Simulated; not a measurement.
How the surface energy of the (110) face (lowest termination tried) of rock-salt MgO moves with the method

No measured value is used here.

**Question.** Put these levels in order of the surface energy of the (110) face (lowest termination tried) that they give for rock-salt MgO, smallest first: PBE, PBEsol, r²SCAN.

**Answer.** PBE (2.14 J/m²), PBEsol (2.33 J/m²), r²SCAN (2.48 J/m²)

Computed faces are unreconstructed. Each level is taken at its own relaxed cell. The program's density-functional and Hartree–Fock values are scalar-relativistic unless marked +SOC, with PAW data made under PBE.
